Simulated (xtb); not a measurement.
# GFN1-xTB run of CH2FO (SMILES [O]CF)

Wanted: a geometry optimisation of CH2FO. 

The calculation is run with xtb 6.7.1.

7 further runs of the same task are left out: 7 set aside as unsound or not needed.

### 1 The molecule

CH2FO has 5 atoms, charge 0, and is taken as a doublet. SMILES: `[O]CF`. Geometry: relaxed at PBE0-D4/def2-TZVP. The run starts from this shape.

Bond lengths: O1–C2 1.303 Å, C2–F3 1.376 Å, C2–H4 1.109 Å, C2–H5 1.109 Å. Angles: O1–C2–F3 115.4°, O1–C2–H4 109.4°, O1–C2–H5 109.4°, F3–C2–H4 107.5°, F3–C2–H5 107.5°, H4–C2–H5 107.3°.

### 2 A structure relaxation at GFN1-xTB

xtb.inp

```
$chrg 0
$spin 1
$end
```

geom.xyz

```xyz
5
start
O     -1.122700     0.202700     0.610000
C     -0.009600    -0.012300    -0.033000
F      1.105500    -0.174700     0.757200
H     -0.112900    -0.924800    -0.655200
H      0.189500     0.835500    -0.720300
```

Command:

```bash
$ xtb --opt vtight --gfn 1 --input xtb.inp -- geom.xyz > xtb.out 2> xtb.err
```

Output:

```text
* xtb version 6.7.1
[...]
          :  # basis functions                  16          :
[...]
          :  # electrons                        19          :
[...]
          :  Hamiltonian                  GFN1-xTB          :
[...]
          :  net charge                          0          :
          :  unpaired electrons                  1          :
[...]
   *** convergence criteria satisfied after 9 iterations ***
[...]
   *** GEOMETRY OPTIMIZATION CONVERGED AFTER 8 ITERATIONS ***
[...]
   *** convergence criteria satisfied after 3 iterations ***
[...]
         ::                     SUMMARY                     ::
         :::::::::::::::::::::::::::::::::::::::::::::::::::::
         :: total energy             -12.932808321553 Eh    ::
         :: gradient norm              0.000021269723 Eh/a0 ::
         :: HOMO-LUMO gap              7.996504751514 eV    ::
         ::.................................................::
         :: SCC energy               -12.991816788979 Eh    ::
         :: -> electrostatic           0.070174104257 Eh    ::
         :: repulsion energy           0.059623652719 Eh    ::
         :: dispersion energy         -0.000615185293 Eh    ::
         :: halogen bond corr.         0.000000000000 Eh    ::
         :: add. restraining           0.000000000000 Eh    ::
         :: total charge               0.000000000000 e     ::
         :::::::::::::::::::::::::::::::::::::::::::::::::::::
[...]
        10        1.0000           -0.4716840             -12.8352 (HOMO)
        11                         -0.1778178              -4.8387 (LUMO)
[...]
     #   Z sym  total        # sym  WBO       # sym  WBO       # sym  WBO
 ---------------------------------------------------------------------------
     1   8 O    1.811 --     2 C    1.436     3 F    0.161     4 H    0.107
                             5 H    0.107
     2   6 C    3.875 --     1 O    1.436     3 F    0.850     5 H    0.794
                             4 H    0.794
     3   9 F    1.075 --     2 C    0.850     1 O    0.161
     4   1 H    0.982 --     2 C    0.794     1 O    0.107
     5   1 H    0.982 --     2 C    0.794     1 O    0.107
 ---------------------------------------------------------------------------
[...]
          | TOTAL ENERGY              -12.932808321553 Eh   |
          | GRADIENT NORM               0.000021269723 Eh/α |
          | HOMO-LUMO GAP               7.996504751514 eV   |
           -------------------------------------------------
[...]
```

Standard error:

```text
normal termination of xtb
```

It also wrote xtbopt.xyz:

```text
5
 energy: -12.932808321553 gnorm: 0.000021269723 xtb: 6.7.1
O           -1.12098751636885        0.20332607826012        0.63471252460123
C           -0.06654239920893       -0.00130457571572       -0.00089708976694
F            1.09548222868567       -0.17361160779015        0.73916155432862
H           -0.07581490359579       -0.90511558815770       -0.67559432205913
H            0.21766259048790        0.80310569340345       -0.73868266710378
```

Run time: 0.11 s. Hardware: 1 thread of Intel Xeon at 2.50GHz (Skylake/Cascade Lake), shared host.

The path in brief:

```
step  energy from the first frame kept (eV)
   0                                 0.0000
   1                                -0.0646
   2                                -0.1003
   3                                -0.1018
   4                                -0.1023
   5                                -0.1025
   6                                -0.1025
   7                                -0.1025
```

After the run. Bond lengths: O1–C2 1.248 Å, C2–F3 1.388 Å, C2–H4 1.128 Å, C2–H5 1.128 Å. Angles: O1–C2–F3 117.1°, O1–C2–H4 115.4°, O1–C2–H5 115.4°, F3–C2–H4 103.1°, F3–C2–H5 103.1°, H4–C2–H5 100.5°.

### 3 Results

At GFN1-xTB:

```
                   quantity         value
    total energy at the end  -12.93281 Eh
              dipole moment        3.96 D
HOMO energy (partly filled)     -12.84 eV
                LUMO energy      -4.84 eV
          dispersion energy  -1.62 kJ/mol
```

At the final geometry: Bond lengths: O1–C2 1.248 Å, C2–F3 1.388 Å, C2–H4 1.128 Å, C2–H5 1.128 Å. Angles: O1–C2–F3 117.1°, O1–C2–H4 115.4°, O1–C2–H5 115.4°, F3–C2–H4 103.1°, F3–C2–H5 103.1°, H4–C2–H5 100.5°. The optimisation took 8 steps and changed the energy by -0.102 eV. Mulliken charges run from -0.45 on O1 to +0.48 on C2.
